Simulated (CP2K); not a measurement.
# C3H8S (2-propanethiol): DFTB2, part 2 of 2

CP2K 2026.2.

## Step 3: The doublet cation

calc.inp reads:

```
&FORCE_EVAL
    METHOD QS
    &DFT
        CHARGE 1
        MULTIPLICITY 2
        UNRESTRICTED_KOHN_SHAM T
        &QS
            METHOD DFTB
            EPS_DEFAULT 1.0E-10
            &DFTB
                SELF_CONSISTENT T
                &PARAMETER
                    PARAM_FILE_PATH DFTB/scc
                    PARAM_FILE_NAME scc_parameter
                    UFF_FORCE_FIELD uff_table
                &END PARAMETER
            &END DFTB
        &END QS
        &POISSON
            PERIODIC NONE
            POISSON_SOLVER ANALYTIC
        &END POISSON
        &SCF
            SCF_GUESS ATOMIC
            EPS_SCF 1.0E-06
            MAX_SCF 40
            &OT
                MINIMIZER CG
                PRECONDITIONER FULL_SINGLE_INVERSE
            &END OT
            &OUTER_SCF
                EPS_SCF 1.0E-06
                MAX_SCF 10
            &END OUTER_SCF
        &END SCF
        &PRINT
            &MOMENTS
                PERIODIC F
                REFERENCE COM
                MAX_MOMENT 1
            &END MOMENTS
            &MO_CUBES
                NLUMO 3
                NHOMO -1
                WRITE_CUBE F
            &END MO_CUBES
            &HIRSHFELD OFF
            &END HIRSHFELD
        &END PRINT
    &END DFT
    &SUBSYS
        &CELL
            ABC 19.2 19.7 19.3
            PERIODIC NONE
        &END CELL
        &COORD
            SCALED T
            C    0.45668490   0.54627665   0.46305181
            C    0.50602865   0.48714467   0.47452332
            C    0.54614323   0.49336294   0.54197927
            S    0.46160677   0.40570305   0.46746632
            H    0.42918490   0.54157614   0.41385492
            H    0.41783594   0.54859137   0.50443005
            H    0.48534635   0.59429695   0.46321762
            H    0.54304427   0.48486548   0.43140415
            H    0.57582031   0.54078934   0.54304145
            H    0.51045573   0.49380964   0.58614508
            H    0.58216406   0.45109898   0.54881865
            H    0.41879427   0.41476396   0.52179275
        &END COORD
    &END SUBSYS
&END FORCE_EVAL

&GLOBAL
    PROJECT_NAME calc
    RUN_TYPE ENERGY
    PRINT_LEVEL MEDIUM
&END GLOBAL
```

On the command line:

```bash
$ OMP_NUM_THREADS=1 cp2k.psmp -i calc.inp -o calc.out
```

The program printed:

```text
CP2K| version string:                                       CP2K version 2026.2
 CP2K| Input file name                                                  calc.inp

 GLOBAL| Basis set file name                                           BASIS_SET
 GLOBAL| Potential file name                                           POTENTIAL
 GLOBAL| Coordinate file name                                      __STD_INPUT__
 GLOBAL| Method name                                                        CP2K
 GLOBAL| Project name                                                       calc
 GLOBAL| Run type                                                         ENERGY
 GLOBAL| FFT library                                                       FFTW3
 GLOBAL| Diagonalization library                                       ScaLAPACK
 GLOBAL| Global print level                                               MEDIUM
 GLOBAL| Total number of message passing processes                             1
 GLOBAL| Number of threads for this process                                    1
 GLOBAL| CPU model name                                                  UNKNOWN

 CELL| Volume [angstrom^3]:                                          7300.032000
 CELL| Vector a [angstrom]:      19.200     0.000     0.000   |a| =    19.200000
 CELL| Vector b [angstrom]:       0.000    19.700     0.000   |b| =    19.700000
 CELL| Vector c [angstrom]:       0.000     0.000    19.300   |c| =    19.300000
 CELL| Angle (b,c), alpha [degree]:                                    90.000000
 CELL| Angle (a,c), beta  [degree]:                                    90.000000
 CELL| Angle (a,b), gamma [degree]:                                    90.000000
 CELL| Numerically orthorhombic:                                             YES
 CELL| Periodicity                                                          NONE

 GENERATE|  Preliminary Number of Bonds generated:                             0
 GENERATE|  Achieved consistency in connectivity generation.

 ATOMIC KIND INFORMATION

  1. Atomic kind: C                                     Number of atoms:       3

     AE Potential information for                                         Carbon
       Gaussian exponent of the core charge distribution:               3.373250
       Electronic configuration (s p d ...):                       4   2   0   0

  2. Atomic kind: S                                     Number of atoms:       1

     AE Potential information for                                         Sulfur
       Gaussian exponent of the core charge distribution:               1.922338
       Electronic configuration (s p d ...):                       6  10   0   0

  3. Atomic kind: H                                     Number of atoms:       8

     AE Potential information for                                       Hydrogen
       Gaussian exponent of the core charge distribution:              12.500000
       Electronic configuration (s p d ...):                       1   0   0   0

 MOLECULE KIND INFORMATION

 All atoms are their own molecule, skipping detailed information

 TOTAL NUMBERS AND MAXIMUM NUMBERS

  Total number of            - Atomic kinds:                                   3
                             - Atoms:                                         12
                             - Shell sets:                                     0
                             - Shells:                                        17
                             - Primitive Cartesian functions:                  0
                             - Cartesian basis functions:                     30
                             - Spherical basis functions:                     29

  Maximum angular momentum of the orbital basis functions:                     2

  LRI_AUX Basis:
  Total number of            - Shell sets:                                     0
                             - Shells:                                        17
                             - Primitive Cartesian functions:                  0
                             - Cartesian basis functions:                     30
                             - Spherical basis functions:                     29
                               Maximum angular momentum                        2

  RI_HXC Basis:
  Total number of            - Shell sets:                                     0
                             - Shells:                                        17
                             - Primitive Cartesian functions:                  0
                             - Cartesian basis functions:                     30
                             - Spherical basis functions:                     29
                               Maximum angular momentum                        2

  AUX_FIT ADMM-Basis:
  Total number of            - Shell sets:                                     0
                             - Shells:                                        17
                             - Primitive Cartesian functions:                  0
                             - Cartesian basis functions:                     30
                             - Spherical basis functions:                     29
                               Maximum angular momentum                        2

  Nuclear Basis:
  Total number of            - Quantum atomic kinds:                           0
                             - Quantum atoms:                                  0
                             - Shell sets:                                     0
                             - Shells:                                        17
                             - Primitive Cartesian functions:                  0
                             - Cartesian basis functions:                     30
                             - Spherical basis functions:                     29
                               Maximum angular momentum                        2

 MODULE QUICKSTEP: ATOMIC COORDINATES IN ANGSTROM

   Atom Kind Element         X             Y             Z       Z(eff)     Mass
      1    1 C     6      8.768350     10.761650      8.936900   4.0000  12.0107
      2    1 C     6      9.715750      9.596750      9.158300   4.0000  12.0107
      3    1 C     6     10.485950      9.719250     10.460200   4.0000  12.0107
      4    2 S    16      8.862850      7.992350      9.022100   6.0000  32.0650
      5    3 H     1      8.240350     10.669050      7.987400   1.0000   1.0079
      6    3 H     1      8.022450     10.807250      9.735500   1.0000   1.0079
[... 4 lines of this table left out ...]
     11    3 H     1     11.177550      8.886650     10.592200   1.0000   1.0079
     12    3 H     1      8.040850      8.170850     10.070600   1.0000   1.0079

 SCF PARAMETERS         Density guess:                                    ATOMIC
                        --------------------------------------------------------
                        max_scf:                                              40
                        max_scf_history:                                       0
                        max_diis:                                              4
                        --------------------------------------------------------
                        eps_scf:                                        1.00E-06
                        eps_scf_history:                                0.00E+00
                        eps_diis:                                       0.00E+00
                        eps_eigval:                                     1.00E-05
                        --------------------------------------------------------
                        level_shift [a.u.]:                             0.000000
                        --------------------------------------------------------
                        Outer loop SCF in use
                        No variables optimised in outer loop
                        eps_scf                                         1.00E-06
                        max_scf                                               10
                        No outer loop optimization
                        step_size                                       5.00E-01

 PW_GRID| Information for grid number                                          1
 PW_GRID| Cutoff [a.u.]                                                      1.0
 PW_GRID| spherical cutoff:                                                   NO
 PW_GRID|   Bounds   1             -9       8                Points:          18
 PW_GRID|   Bounds   2             -9       8                Points:          18
 PW_GRID|   Bounds   3             -9       8                Points:          18
 PW_GRID| Volume element (a.u.^3)   8.447         Volume (a.u.^3)     49263.0584
 PW_GRID| Grid span                                                    FULLSPACE

 POISSON| Solver                                                        ANALYTIC
 POISSON| Periodicity                                                       NONE

 Extrapolation method: initial_guess

 Spin 1

 Number of electrons:                                                         13
 Number of occupied orbitals:                                                 13
 Number of molecular orbitals:                                                13

 Spin 2

 Number of electrons:                                                         12
 Number of occupied orbitals:                                                 12
 Number of molecular orbitals:                                                12

 Number of orbital functions:                                                 29
 Number of independent orbital functions:                                     29

 SCF WAVEFUNCTION OPTIMIZATION

  ----------------------------------- OT ---------------------------------------
  Minimizer      : CG                  : conjugate gradient
  Preconditioner : FULL_SINGLE_INVERSE : inversion of
                                         H + eS - 2*(Sc)(c^T*H*c+const)(Sc)^T
  Precond_solver : DEFAULT
  Line search    : 2PNT                : 2 energies, one gradient
  stepsize       :    0.08000000                  energy_gap     :    0.08000000
  eps_taylor     :   0.10000E-15                  max_taylor     :             4
  ----------------------------------- OT ---------------------------------------

  Step     Update method      Time    Convergence         Total energy    Change
  ------------------------------------------------------------------------------
     1 OT CG       0.80E-01    0.0     0.08841838        -7.8994367307 -7.90E+00
     - OT LS       0.32E+00    0.0                       -8.3530321998
     2 OT CG       0.32E+00    0.0     0.08637205        -9.4198333744 -1.52E+00
     - OT LS       0.15E+00    0.0                       -9.2803291381
     3 OT CG       0.15E+00    0.0     0.05041579        -9.9905365608 -5.71E-01
     - OT LS       0.15E+00    0.0                      -10.1172981762
[... 71 lines of this table left out ...]
     - OT LS       0.22E+00    0.0                      -10.2283662202
    40 OT CG       0.22E+00    0.0     0.00013390       -10.2283662350 -2.14E-06

  Leaving inner SCF loop after reaching    40 steps.

  Core Hamiltonian energy:                                    -10.45241689768052
  Repulsive potential energy:                                   0.10916123315663
  Electronic energy:                                            0.11488942950190
  Dispersion energy:                                            0.00000000000000

  Total energy:                                               -10.22836623502200

  outer SCF iter =    1 RMS gradient =   0.13E-03 energy =        -10.2283662350

  ----------------------------------- OT ---------------------------------------
  Minimizer      : CG                  : conjugate gradient
  Preconditioner : FULL_SINGLE_INVERSE : inversion of
                                         H + eS - 2*(Sc)(c^T*H*c+const)(Sc)^T
  Precond_solver : DEFAULT
  Line search    : 2PNT                : 2 energies, one gradient
  stepsize       :    0.08000000                  energy_gap     :    0.08000000
  eps_taylor     :   0.10000E-15                  max_taylor     :             4
  ----------------------------------- OT ---------------------------------------

  Step     Update method      Time    Convergence         Total energy    Change
  ------------------------------------------------------------------------------
     1 OT CG       0.80E-01    0.0     0.00014362       -10.2283680078 -1.77E-06
     - OT LS       0.32E+00    0.0                      -10.2283691058
     2 OT CG       0.32E+00    0.0     0.00009901       -10.2283712200 -3.21E-06
     - OT LS       0.37E+00    0.0                      -10.2283726474
     3 OT CG       0.37E+00    0.0     0.00012620       -10.2283726784 -1.46E-06
     - OT LS       0.37E+00    0.0                      -10.2283748127
[... 21 lines of this table left out ...]
     - OT LS       0.22E+00    0.0                      -10.2283778604
    15 OT CG       0.22E+00    0.0     0.00000068       -10.2283778604 -1.60E-10

  *** SCF run converged in    15 steps ***

  Core Hamiltonian energy:                                    -10.45237107018645
  Repulsive potential energy:                                   0.10916123315663
  Electronic energy:                                            0.11483197661583
  Dispersion energy:                                            0.00000000000000

  Total energy:                                               -10.22837786041399

  outer SCF iter =    2 RMS gradient =   0.68E-06 energy =        -10.2283778604
  outer SCF loop converged in   2 iterations or  108 steps

 MULLIKEN POPULATION ANALYSIS

 # Atom  Element  Kind  Atomic population (alpha,beta)   Net charge  Spin moment
      1              1           2.118548     2.054627    -0.173175     0.063921
      2              1           2.006151     1.949294     0.044555     0.056857
      3              1           2.118543     2.054630    -0.173172     0.063913
      4              2           3.235483     2.462601     0.301916     0.772882
      5              3           0.446940     0.442807     0.110253     0.004133
      6              3           0.452543     0.451409     0.096047     0.001134
[... 4 lines of this table left out ...]
     11              3           0.446943     0.442801     0.110256     0.004143
     12              3           0.402522     0.402522     0.194956     0.000000
 # Total charge and spin        13.000000    12.000000     1.000000

 TB_DIPOLE| Dipole type                                             non-periodic
 TB_DIPOLE| Ref. Point [Bohr]      17.58762835      17.32747205      17.62483027
 TB_DIPOLE| Moment [a.u.]          -0.16537329       0.07765606       0.23953879
 TB_DIPOLE| Moment [Debye]         -0.42033694       0.19738199       0.60884683
 TB_DIPOLE| Derivative [a.u.]       0.00000000       0.00000000       0.00000000

 *** WARNING in qs_scf_post_tb.F:608 :: Printing of MO cube files not ***
 *** implemented for TB methods.                                      ***

 ENERGY| Total FORCE_EVAL ( QS ) energy [hartree]            -10.228377860413985

 MEMORY| Estimated peak process memory [MiB]                                 139

 -------------------------------------------------------------------------------
 ----                             MULTIGRID INFO                            ----
 -------------------------------------------------------------------------------
 total grid count     :             0              cutoff [a.u.]            1.00

 -------------------------------------------------------------------------------
 -                                                                             -
 -                                T I M I N G                                  -
 -                                                                             -
 -------------------------------------------------------------------------------
 SUBROUTINE                       CALLS  ASD         SELF TIME        TOTAL TIME
                                MAXIMUM       AVERAGE  MAXIMUM  AVERAGE  MAXIMUM
 CP2K                                 1  1.0    0.003    0.003    1.191    1.191
 qs_energies                          1  2.0    0.000    0.000    1.159    1.159
 scf_env_do_scf                       1  3.0    0.000    0.000    1.153    1.153
 scf_env_do_scf_inner_loop          108  4.0    0.007    0.007    1.111    1.111
 qs_scf_new_mos                     108  5.0    0.001    0.001    1.041    1.041
 qs_scf_loop_do_ot                  108  6.0    0.001    0.001    1.041    1.041
 ot_scf_mini                        108  7.0    0.002    0.002    0.967    0.967
 dbcsr_multiply_generic            3142  9.8    0.055    0.055    0.894    0.894
 ot_mini                            108  8.0    0.001    0.001    0.459    0.459
 qs_ot_get_derivative               110  9.0    0.001    0.001    0.407    0.407
 make_m2s                          6284 10.8    0.025    0.025    0.365    0.365
 qs_ot_get_p                        220  8.0    0.001    0.001    0.324    0.324
 multiply_cannon                   3142 10.8    0.152    0.152    0.261    0.261
 qs_ot_get_derivative_diag           78 10.0    0.001    0.001    0.226    0.226
 make_images                       6284 11.8    0.073    0.073    0.205    0.205
 -------------------------------------------------------------------------------

 -------------------------------------------------------------------------------
```

Run time: 1.4 s. Hardware: 1 thread of Arm Neoverse V1, shared host.

## Step 4: Summary of results

The summary covers parts 1 to 2.

At DFTB2:

| quantity | value |
| --- | --- |
| singlet C3H8S: total energy | -10.59071 Eh |
| singlet C3H8S: dipole moment (from atomic charges alone) | 1.39 D |
| doublet cation: total energy | -10.22838 Eh |
| vertical ionisation energy (to the doublet cation) | 9.860 eV |

Removing an electron at fixed nuclei costs 9.86 eV (951 kJ/mol). The dipole (singlet C3H8S) comes from point charges on the atoms alone, without atomic dipoles, so it is partial.
